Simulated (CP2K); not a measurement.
**CH6Si (methylsilane) at GFN2-xTB**

Aim: the energy change on altering one bond length of CH6Si (methylsilane) at GFN2-xTB, from 2 runs. 

Program for the calculation: CP2K 2026.2.

## Step 1: The system as given

CH6Si: 8 atoms, total charge 0, spin state singlet. SMILES: `C[SiH3]`. The shape is that of a PBE0-D4/def2-TZVP optimisation.

Bond lengths: C1–Si2 1.871 Å, C1–H3 1.092 Å, C1–H4 1.092 Å, C1–H5 1.092 Å, Si2–H6 1.488 Å, Si2–H7 1.488 Å, Si2–H8 1.488 Å. Some angles: C1–Si2–H6 110.7°, C1–Si2–H7 110.7°, C1–Si2–H8 110.7°, Si2–C1–H3 110.8°, Si2–C1–H4 110.8°, Si2–C1–H5 110.8°, H6–Si2–H7 108.2°, H6–Si2–H8 108.2°, H7–Si2–H8 108.2°, H3–C1–H4 108.1°.

## Step 2: A single-point energy at GFN2-xTB

Contents of mol.inp:

```
&GLOBAL
   PROJECT_NAME mol
   RUN_TYPE ENERGY
   PRINT_LEVEL MEDIUM
&END

&FORCE_EVAL
   METHOD QUICKSTEP
   &DFT
      CHARGE 0
      MULTIPLICITY 1
      &QS
         METHOD XTB
         EPS_DEFAULT 1.0E-10
         &XTB
            GFN_TYPE TBLITE
            &TBLITE
               METHOD GFN2
            &END
            CHECK_ATOMIC_CHARGES F
         &END
      &END
      &POISSON
         PERIODIC NONE
         POISSON_SOLVER ANALYTIC
      &END
      &SCF
         SCF_GUESS ATOMIC
         EPS_SCF 1.0E-06
         MAX_SCF 150
         ADDED_MOS 8
         &DIAGONALIZATION
            ALGORITHM STANDARD
         &END
         &MIXING
            METHOD DIRECT_P_MIXING
            ALPHA 0.4
         &END
         &SMEAR ON
            METHOD FERMI_DIRAC
            ELECTRONIC_TEMPERATURE [K] 300
         &END
      &END
      &PRINT
         &MOMENTS
            PERIODIC F
            REFERENCE COM
            MAX_MOMENT 1
         &END
         &MO ON
            ENERGIES T
            OCCUPATION_NUMBERS T
            NDIGITS 6
            &EACH
               QS_SCF 0
            &END
            ADD_LAST NUMERIC
         &END
         &HIRSHFELD OFF
         &END
      &END
   &END
   &SUBSYS
      &CELL
         ABC [angstrom] 18.8 18.9 19.4
         PERIODIC NONE
      &END
      &COORD
         C     -0.181500     0.239740    -0.940300
         Si     0.162420    -0.214550     0.841500
         H     -1.240470     0.112510    -1.175580
         H      0.395470    -0.391420    -1.619800
         H      0.086600     1.280720    -1.133860
         H     -0.624960     0.646220     1.765390
         H      1.605560    -0.040010     1.159870
         H     -0.203110    -1.633210     1.102780
      &END
      &TOPOLOGY
         &CENTER_COORDINATES
         &END
      &END
   &END
&END
```

Run with:

```bash
$ OMP_NUM_THREADS=1 cp2k.psmp -i mol.inp -o mol.out
```

Output:

```text
CP2K| version string:                                       CP2K version 2026.2
[...]
 GLOBAL| Method name                                                        CP2K
[...]
 GLOBAL| Run type                                                         ENERGY
[...]
                             - Atoms:                                          8
[...]
                             - Spherical basis functions:                     19
[...]
 Number of electrons:                                                         14
[...]
  *** SCF run converged in    14 steps ***
[...]
  Fermi energy:                                                -0.20202099585120
[...]
 TB_DIPOLE| Moment [Debye]          0.02365899      -0.03127579       0.12267748
 TB_DIPOLE| Derivative [a.u.]       0.00000000       0.00000000       0.00000000
[...]
 ENERGY| Total FORCE_EVAL ( QS ) energy [hartree]             -6.918711189090290
[...]
```

Wall time 0.22 s (1 thread of Arm Neoverse V2, shared host).

## Step 3: The distorted shape, same level

Contents of job.inp:

```
&GLOBAL
    PROJECT job
    RUN_TYPE ENERGY
    PRINT_LEVEL MEDIUM
&END GLOBAL

&FORCE_EVAL
    METHOD Quickstep
    &DFT
        &QS
            METHOD XTB
            EPS_DEFAULT 1.0E-10
            &XTB
                GFN_TYPE TBLITE
                &TBLITE
                    METHOD GFN2
                &END TBLITE
                CHECK_ATOMIC_CHARGES F
            &END XTB
        &END QS
        &POISSON
            PERIODIC NONE
            POISSON_SOLVER ANALYTIC
        &END POISSON
        &SCF
            SCF_GUESS ATOMIC
            EPS_SCF 1.0E-06
            MAX_SCF 150
            ADDED_MOS 8
            &DIAGONALIZATION
                ALGORITHM STANDARD
            &END DIAGONALIZATION
            &MIXING
                METHOD DIRECT_P_MIXING
                ALPHA 0.4
            &END MIXING
            &SMEAR ON
                METHOD FERMI_DIRAC
                ELECTRONIC_TEMPERATURE [K] 300
            &END SMEAR
        &END SCF
        &PRINT
            &MOMENTS
                PERIODIC F
                REFERENCE COM
                MAX_MOMENT 1
            &END MOMENTS
            &MO ON
                ENERGIES T
                OCCUPATION_NUMBERS T
                NDIGITS 6
                &EACH
                    QS_SCF 0
                &END EACH
                ADD_LAST NUMERIC
            &END MO
            &HIRSHFELD OFF
            &END HIRSHFELD
        &END PRINT
    &END DFT
    &SUBSYS
        &CELL
            ABC 19.1 19.3 20.8
            PERIODIC NONE
        &END CELL
        &COORD
            C     -0.456629     0.603163    -2.365704
            Si     0.162420    -0.214550     0.841500
            H     -1.515599     0.475933    -2.600984
            H      0.120341    -0.027997    -3.045204
            H     -0.188529     1.644143    -2.559264
            H     -0.624960     0.646220     1.765390
            H      1.605560    -0.040010     1.159870
            H     -0.203110    -1.633210     1.102780
        &END COORD
        &TOPOLOGY
            &CENTER_COORDINATES
            &END CENTER_COORDINATES
        &END TOPOLOGY
    &END SUBSYS
&END FORCE_EVAL
```

Run with:

```bash
$ OMP_NUM_THREADS=1 cp2k.psmp job.inp > job.out
```

Output:

```text
CP2K| version string:                                       CP2K version 2026.2
[...]
 GLOBAL| Method name                                                        CP2K
[...]
 GLOBAL| Run type                                                         ENERGY
[...]
                             - Atoms:                                          8
[...]
                             - Spherical basis functions:                     19
[...]
 Number of electrons:                                                         14
[...]
  *** SCF run converged in    41 steps ***
[...]
  Fermi energy:                                                -0.31097235968775
[...]
 TB_DIPOLE| Moment [Debye]          0.37487210      -0.49520685       1.94227720
 TB_DIPOLE| Derivative [a.u.]       0.00000000       0.00000000       0.00000000
[...]
 ENERGY| Total FORCE_EVAL ( QS ) energy [hartree]             -6.778352946709152
[...]
```

Wall time 0.24 s (1 thread of Arm Neoverse V2, shared host).

## Step 4: Summary of results

Level: GFN2-xTB.

```
                                                          quantity         value
                                         first shape: total energy   -6.91871 Eh
            first shape: dipole moment (from atomic charges alone)        0.13 D
                                          first shape: HOMO energy     -11.09 eV
                                          first shape: LUMO energy      -4.56 eV
                                        first shape: HOMO–LUMO gap       6.53 eV
                                    first shape: dispersion energy  -8.14 kJ/mol
                                     distorted shape: total energy   -6.77835 Eh
        distorted shape: dipole moment (from atomic charges alone)        2.04 D
                                      distorted shape: HOMO energy      -8.89 eV
                                      distorted shape: LUMO energy      -8.03 eV
                                    distorted shape: HOMO–LUMO gap       0.86 eV
                                distorted shape: dispersion energy  -7.39 kJ/mol
energy change with the C1–Si2 bond stretched from 1.871 to 3.367 Å      3.819 eV
```

What this shows: One bond (distorted shape) is far stretched, which a spin-restricted single reference describes badly. With the C1–Si2 bond stretched from 1.871 to 3.367 Å the energy rises by 3.82 eV (369 kJ/mol). The first shape isn't relaxed at this level, so the change isn't measured from a minimum. A restricted reference can't describe the breaking bond well at this length. The dipole (first shape) comes from point charges on the atoms alone, without atomic dipoles, so it is partial. The dipole (distorted shape) comes from point charges on the atoms alone, without atomic dipoles, so it is partial.
